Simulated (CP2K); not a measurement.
# doublet C2H6S+: a chain of runs, part 2 of 2

CP2K 2026.2.

**4. Energy and forces at U-revPBE/def2-TZVP (run 5)**

qs.inp

```
&FORCE_EVAL
  METHOD Quickstep
  &DFT
    BASIS_SET_FILE_NAME ./def2_tzvp.basis
    POTENTIAL_FILE_NAME POTENTIAL
    CHARGE 1
    MULTIPLICITY 2
    SPIN_POLARIZED T
    &QS
      METHOD GAPW
      EPS_DEFAULT 1.0E-10
    &END
    &MGRID
      CUTOFF 280
      REL_CUTOFF 50
      NGRIDS 4
    &END
    &POISSON
      PERIODIC NONE
      POISSON_SOLVER MULTIPOLE
    &END
    &SCF
      SCF_GUESS ATOMIC
      EPS_SCF 1.0E-06
      MAX_SCF 40
      &OT ON
        MINIMIZER DIIS
        PRECONDITIONER FULL_SINGLE_INVERSE
      &END
      &OUTER_SCF
        EPS_SCF 1.0E-06
        MAX_SCF 10
      &END
    &END
    &XC
      &XC_FUNCTIONAL
        &PBE
          PARAMETRIZATION REVPBE
        &END
      &END
    &END
    &PRINT
      &MOMENTS
        PERIODIC F
        REFERENCE COM
        MAX_MOMENT 1
      &END
      &MO_CUBES
        NLUMO 5
        NHOMO -1
        WRITE_CUBE F
      &END
      &HIRSHFELD OFF
      &END
    &END
  &END
  &SUBSYS
    &CELL
      ABC [angstrom] 10.9 11.7 11.4
      PERIODIC NONE
    &END
    &COORD
      UNIT bohr
      C     -0.8974309     1.9783543    -1.3842244
      S      1.5618586    -0.3503552    -1.5798110
      C      0.9875709    -2.0095348     1.3229973
      H     -2.7614568     1.0945294    -1.3354695
      H     -0.7647722     3.1482837    -3.0753403
      H     -0.6564909     3.1824878     0.2741993
      H     -0.8962971    -2.8512188     1.3426504
      H      2.3863462    -3.5173472     1.4501758
      H      1.2081019    -0.7630714     2.9526971
    &END
    &TOPOLOGY
      &CENTER_COORDINATES
      &END
    &END
    &KIND C
      BASIS_SET def2-TZVP
      POTENTIAL ALL
    &END
    &KIND S
      BASIS_SET def2-TZVP
      POTENTIAL ALL
    &END
    &KIND H
      BASIS_SET def2-TZVP
      POTENTIAL ALL
    &END
  &END
  &PRINT
    &FORCES ON
    &END
  &END
&END

&GLOBAL
  PROJECT qs
  RUN_TYPE ENERGY_FORCE
  PRINT_LEVEL MEDIUM
&END
```

Launch:

```sh
$ OMP_NUM_THREADS=2 cp2k.psmp qs.inp > qs.out
```

The program printed:

```text
CP2K| version string:                                       CP2K version 2026.2
 CP2K| Input file name                                                    qs.inp

[... 295 lines left out ...]
  Decoupling Energy:                                               0.0805550665
[... 148 lines left out ...]
  Decoupling Energy:                                               0.0756992099
[... 148 lines left out ...]
  Decoupling Energy:                                               0.0744795980
[... 173 lines left out ...]
  Decoupling Energy:                                               0.0735000613
[... 148 lines left out ...]
  Decoupling Energy:                                               0.0809078087
[... 160 lines left out ...]
  Core Hamiltonian energy:                                   -236.00305728662659
[... 161 lines left out ...]
  Decoupling Energy:                                               0.0738348148
[... 148 lines left out ...]
  Decoupling Energy:                                               0.0752773808
[... 158 lines left out ...]
  Exchange-correlation energy:                                 -9.33819268244946
[... 1 line left out ...]
  GAPW| Exc from hard and soft atomic rho1:                   -29.95783980994327
  GAPW| local Eh = 1 center integrals:                        -22.02745260400282

  Total energy:                                              -470.41654140860777

  outer SCF iter =   11 RMS gradient =   0.11E+01 energy =       -470.4165414086
  outer SCF loop FAILED to converge after   11 iterations or  440 steps

 *******************************************************************************
 *   ___                                                                       *
 *  /   \                                                                      *
 * [ABORT]                                                                     *
 *  \___/     SCF run NOT converged. To continue the calculation regardless,   *
 *    |             please set the keyword IGNORE_CONVERGENCE_FAILURE.         *
 *  O/|                                                                        *
 * /| |                                                                        *
 * / \                                                            qs_scf.F:702 *
 *******************************************************************************

 ===== Routine Calling Stack =====

            4 scf_env_do_scf
            3 qs_energies
            2 qs_forces
            1 CP2K

Program received signal SIGABRT: Process abort signal.
```

Wall time 11 min (2 threads of Arm Neoverse V1, shared host); peak memory 1 GiB.

No converged result was reached.

Runs 6 to 8 aren't shown in full; the table further down has their settings and results.

**5. Energy and gradient at U-revPBE/def2-QZVP (run 9)**

gas.inp

```
&GLOBAL
   PROJECT_NAME gas
   RUN_TYPE ENERGY_FORCE
   PRINT_LEVEL MEDIUM
&END

&FORCE_EVAL
   METHOD QUICKSTEP
   &DFT
      BASIS_SET_FILE_NAME ./def2_qzvp.basis
      POTENTIAL_FILE_NAME POTENTIAL
      CHARGE 1
      MULTIPLICITY 2
      UNRESTRICTED_KOHN_SHAM T
      # Quickstep
      &QS
         METHOD GAPW
         EPS_DEFAULT 1.0E-10
      &END
      # plane-wave cutoff in Ry
      &MGRID
         CUTOFF 280
         REL_CUTOFF 50
         NGRIDS 4
      &END
      &POISSON
         PERIODIC NONE
         POISSON_SOLVER MULTIPOLE
      &END
      # self-consistent field
      &SCF
         SCF_GUESS ATOMIC
         EPS_SCF 1.0E-06
         MAX_SCF 40
         &OT ON
            MINIMIZER DIIS
            PRECONDITIONER FULL_SINGLE_INVERSE
         &END
         &OUTER_SCF
            EPS_SCF 1.0E-06
            MAX_SCF 10
         &END
      &END
      # functional
      &XC
         &XC_FUNCTIONAL
            &PBE
               PARAMETRIZATION REVPBE
            &END
         &END
      &END
      &PRINT
         &MOMENTS
            PERIODIC F
            REFERENCE COM
            MAX_MOMENT 1
         &END
         &MO_CUBES
            NLUMO 5
            NHOMO -1
            WRITE_CUBE F
         &END
         &HIRSHFELD OFF
         &END
      &END
   &END
   &SUBSYS
      &CELL
         ABC [angstrom] 10.9 11.7 11.4
         PERIODIC NONE
      &END
      &COORD
         UNIT bohr
         C     -0.8974309     1.9783543    -1.3842244
         S      1.5618586    -0.3503552    -1.5798110
         C      0.9875709    -2.0095348     1.3229973
         H     -2.7614568     1.0945294    -1.3354695
         H     -0.7647722     3.1482837    -3.0753403
         H     -0.6564909     3.1824878     0.2741993
         H     -0.8962971    -2.8512188     1.3426504
         H      2.3863462    -3.5173472     1.4501758
         H      1.2081019    -0.7630714     2.9526971
      &END
      &TOPOLOGY
         &CENTER_COORDINATES
         &END
      &END
      &KIND C
         BASIS_SET def2-QZVP
         POTENTIAL ALL
      &END
      &KIND S
         BASIS_SET def2-QZVP
         POTENTIAL ALL
      &END
      &KIND H
         BASIS_SET def2-QZVP
         POTENTIAL ALL
      &END
   &END
   # extra output
   &PRINT
      &FORCES ON
      &END
   &END
&END
```

Launch:

```sh
$ OMP_NUM_THREADS=2 cp2k.psmp -i gas.inp -o gas.out
```

The program printed:

```text
CP2K| version string:                                       CP2K version 2026.2
 CP2K| Input file name                                                   gas.inp

[... 295 lines left out ...]
  Decoupling Energy:                                               0.0809458601
[... 148 lines left out ...]
  Decoupling Energy:                                               0.0787959804
[... 148 lines left out ...]
  Decoupling Energy:                                               0.0751548370
[... 173 lines left out ...]
  Decoupling Energy:                                               0.0748579180
[... 148 lines left out ...]
  Decoupling Energy:                                               0.0806884459
[... 160 lines left out ...]
  Core Hamiltonian energy:                                   -240.09550606723030
[... 161 lines left out ...]
  Decoupling Energy:                                               0.0773458535
[... 148 lines left out ...]
  Decoupling Energy:                                               0.0779469446
[... 158 lines left out ...]
  Exchange-correlation energy:                                 -9.88699870170211
[... 1 line left out ...]
  GAPW| Exc from hard and soft atomic rho1:                   -28.36574173807539
  GAPW| local Eh = 1 center integrals:                        -27.78022768789142

  Total energy:                                              -476.62629139459466

  outer SCF iter =   11 RMS gradient =   0.23E-02 energy =       -476.6262913946
  outer SCF loop FAILED to converge after   11 iterations or  440 steps

 *******************************************************************************
 *   ___                                                                       *
 *  /   \                                                                      *
 * [ABORT]                                                                     *
 *  \___/     SCF run NOT converged. To continue the calculation regardless,   *
 *    |             please set the keyword IGNORE_CONVERGENCE_FAILURE.         *
 *  O/|                                                                        *
 * /| |                                                                        *
 * / \                                                            qs_scf.F:702 *
 *******************************************************************************

 ===== Routine Calling Stack =====

            4 scf_env_do_scf
            3 qs_energies
            2 qs_forces
            1 CP2K

Program received signal SIGABRT: Process abort signal.
```

It took 16 min on 2 threads of Arm Neoverse V1, shared host; peak memory 1.1 GiB.

The iterations ended before the threshold was met.

**6. The series**

```csv
run,level,iteration cap,solver,partner,energy (Eh),wall time
1,U-revPBE/def2-SVP,40,OT,cation,not converged,11 min
2,revPBE/def2-SVPD,100,DIAG,base,-477.737842,14 s
3,U-revPBE/def2-SVPD,40,OT,cation,not converged,12 min
4,revPBE/def2-TZVP,100,DIAG,base,-477.957499,13 s
5,U-revPBE/def2-TZVP,40,OT,cation,not converged,11 min
6,revPBE/def2-TZVPD,100,DIAG,base,-477.958663,15 s
7,U-revPBE/def2-TZVPD,40,OT,cation,not converged,13 min
8,revPBE/def2-QZVP,100,DIAG,base,-477.978021,18 s
9,U-revPBE/def2-QZVP,40,OT,cation,not converged,16 min
```

Convergence of the dipole moment of singlet C2H6S with the basis set, against the last point:

```csv
basis set,from the last (D),wall time
def2-SVPD,+0.0933,14 s
def2-TZVP,-0.0163,13 s
def2-TZVPD,+0.0245,15 s
def2-QZVP,+0.0000,18 s
```

Convergence of the HOMO energy of singlet C2H6S with the basis set, against the last point:

```csv
basis set,from the last (eV),wall time
def2-SVPD,-0.0327,14 s
def2-TZVP,+0.0580,13 s
def2-TZVPD,-0.0117,15 s
def2-QZVP,+0.0000,18 s
```

**7. Outcome**

This closing draws on all 2 parts.

| quantity | value |
| --- | --- |
| singlet neutral C2H6S, run 8: total energy | -477.97802 Eh |
| singlet neutral C2H6S, run 8: dipole moment | 1.57 D |
| singlet neutral C2H6S, run 8: HOMO energy | -5.01 eV |
| singlet neutral C2H6S, run 8: LUMO energy | -0.13 eV |
| singlet neutral C2H6S, run 8: HOMO–LUMO gap | 4.89 eV |
| singlet neutral C2H6S, run 8: largest force on an atom | 0.577 eV/Å |

**Reading.** For the dipole moment of singlet C2H6S to stay within 0.05 D of the last point, def2-TZVP is the first point of the series from which all later ones do (13 s against 18 s). For the HOMO energy of singlet C2H6S to stay within 0.05 eV of the last point, def2-TZVPD is the first point of the series from which all later ones do (15 s against 18 s). The dipole moment (its size) runs from 1.55 D (revPBE/def2-TZVP) to 1.66 D (revPBE/def2-SVPD). The HOMO–LUMO gap runs from 4.71 eV (revPBE/def2-TZVPD) to 5.10 eV (revPBE/def2-TZVP). All runs together took 64 min, the longest 16 min. 5 of the 9 runs did not end normally.
